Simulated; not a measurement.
Input for the program: R-r2SCAN/def2-TZVPPD on H2O (SMILES O). Files ending in .json are basis or fitting sets from the Basis Set Exchange.

Input:
```yaml
crystal:
  periodic: [false, false, false]
  atoms:
    - {symbol: O, position_ang: [-0.08491637, -0.27218581, 0.32202072]}
    - {symbol: H, position_ang: [0.72394729, -0.75194116, 0.11141120]}
    - {symbol: H, position_ang: [-0.11086573, 0.48918785, -0.26825215]}
basis:
  gaussian:
    orbitals: def2-TZVPPD.json
hamiltonian:
  xc: {name: r2SCAN}
scf: {lower_state_search: off}
```

Q: Predict the final total energy.

A: -76.4254 hartree.
